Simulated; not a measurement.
Cost and result for the atomization energy of `C1CCSC1` (13 atoms, 13 bonds).

Z-matrix (Å, degrees):
```
C
C 1 1.520
C 1 1.520 2 106.3
H 1 1.093 2 111.2 3 -122.5
H 1 1.094 2 109.7 3 118.4
S 2 1.822 1 106.1 3 -37.7
H 2 1.092 1 111.2 3 81.0
H 2 1.090 1 112.6 3 -157.0
C 3 1.520 1 106.3 2 49.4
H 3 1.094 1 109.6 2 -69.1
H 3 1.093 1 112.3 2 171.2
H 9 1.092 3 111.2 1 81.0
H 9 1.090 3 112.6 1 -157.0
```

Total charge 0; spin multiplicity 1. Geometry: relaxed with PBE0-D4/def2-TZVP. Program: an electronic-structure code. All runs use 4 threads of an Arm Neoverse V2 on a shared host. Times are those of one run each, without the atoms' runs, and a repeat can differ threefold. Electronic energies, without spin–orbit coupling; frozen cores. CCSD(T)/CBS adds CCSD(T) − MP2 in def2-TZVPP to the MP2 limit, and its time is that of the two runs behind it. T1 = 0.010. HSE06 is the plane-wave form, built on full-range PBE exchange.

CCSD(T)/CBS is a level of theory with its own doubt, some kJ/mol a heavy atom from the limit and from the frozen cores, so smaller differences don't rank the functionals.

| level | functions | wall time | atomization (kcal/mol) | difference from CCSD(T)/CBS | per bond |
| --- | --- | --- | --- | --- | --- |
| BLYP-D4/def2-TZVPP | 278 | 2.3 s | 1222.7 | -8.1 | -0.6 |
| PBE-D4/def2-TZVPP (with forces) | 278 | 2.9 s | 1259.2 | 28.4 | 2.2 |
| BHLYP-D4/def2-TZVPP | 278 | 3.6 s | 1200.9 | -29.9 | -2.3 |
| HSE06-D4/def2-TZVPP | 278 | 3.9 s | 1245.1 | 14.3 | 1.1 |
| CAM-B3LYP-D4/def2-TZVPP | 278 | 4.1 s | 1233.8 | 3.0 | 0.2 |
| r2SCAN-D4/def2-TZVPP (with forces) | 278 | 6 s | 1235.5 | 4.7 | 0.4 |
| r2SCANh-D4/def2-TZVPP | 278 | 6.5 s | 1230.8 | 0.0 | 0.0 |
| CCSD(T)/def2-SVP | 114 | 6.5 s | 1177.4 | -53.4 | -4.1 |
| B2PLYP/def2-TZVPP | 278 | 7 s | 1217.3 | -13.5 | -1.0 |
| B97M-V/def2-TZVPP | 278 | 11 s | 1235.0 | 4.2 | 0.3 |
| MP2/def2-QZVPP | 538 | 34 s | 1235.7 | 4.9 | 0.4 |
| CCSD(T)/def2-TZVPP | 278 | 3.8 min | 1202.7 | -28.1 | -2.2 |
| CCSD(T)/CBS(def2) | – | 4.4 min | 1230.8 | 0.0 | 0.0 |

From r2SCAN to r2SCAN0 (25 % exact exchange), in def2-TZVPP and without D4, the atomization energy moves by −11.6 kcal/mol: exact exchange takes away binding that semilocal exchange gives to molecules. At CCSD(T), def2-SVP lies −53.4 kcal/mol from the extrapolated value and def2-TZVPP −28.1 kcal/mol: correlation converges slowly with the basis, and small sets miss more of it in the bonded molecule than in its fragments. Leaving LDA and LC-ωPBE aside and taking each functional with its dispersion term where it has one, the values spread over 58.2 kcal/mol, from BHLYP-D4 to PBE-D4. LDA lies +154.9 kcal/mol from PBE without D4, its usual overbinding.
